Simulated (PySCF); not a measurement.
Simulated characterisation data

Non-relativistic, one computed conformer, gas phase, equivalent nuclei averaged. σ from GIAO-PBE0/pcSseg-1; geometry: GFN2-xTB; PySCF.

Shifts are taken against calculated references (same method and geometry level): 1H and 13C against TMS. Where no couplings were computed, multiplicities follow the n + 1 count of equivalent neighbours, and m marks all less simple cases (inequivalent or close neighbours, rings, F or P nearby). Shifts are as computed. Against solution values, carbons near 30 ppm lie about +3 ppm off and those near 130 ppm about +5 ppm; carbons on Cl a further +6 ppm (rms about the fit 2.1 ppm; single classes can miss by 10 ppm). Of 1328 compounds with measured shifts, 309 miss one by over three times the rms of a fit or turn the order of signals round; such compounds aren't used in these exercises. Signals without a measured value on file couldn't be tested in this way; 1H shifts scatter by 0.2 ppm about their fit, and single ones miss by 0.5 ppm. Carbons bonded to Cl come out too deshielded.

**1.** `InChI=1S/C5H7Cl/c1-3-5(6)4-2/h3-4H,1H2,2H3/b5-4+`. 1H NMR (600 MHz, computed): δ 6.95 (m, 1H), 6.11 (m, 1H), 6.04 (q, 1H), 5.62 (m, 1H), 2.01 (d, 3H). 13C{1H} NMR (computed): δ 142.4 (C), 135.4 (CH), 134.0 (CH), 125.5 (CH2), 17.3 (CH3).

**2.** `C=C[C@@H]1C[C@H]1Cl`, C5H7Cl. 1H NMR (600 MHz, computed): δ 6.91 (m, 1H), 5.18 (m, 1H), 4.76 (m, 1H), 2.89 (m, 1H), 1.49 (m, 1H), 1.28 (m, 1H), 1.05 (m, 1H). 13C{1H} NMR (computed): δ 148.2 (CH), 115.6 (CH2), 45.9 (CH), 26.4 (CH2), 25.6 (CH).

Timing: of two timed runs behind this (PBE0/pcSseg-1 NMR shielding; inputs of 13 atoms), the shorter took 12 s of wall time and the longer 14 s, on one thread of Arm Neoverse V2 or Intel Xeon Platinum 8375C. The hosts were shared with other jobs.
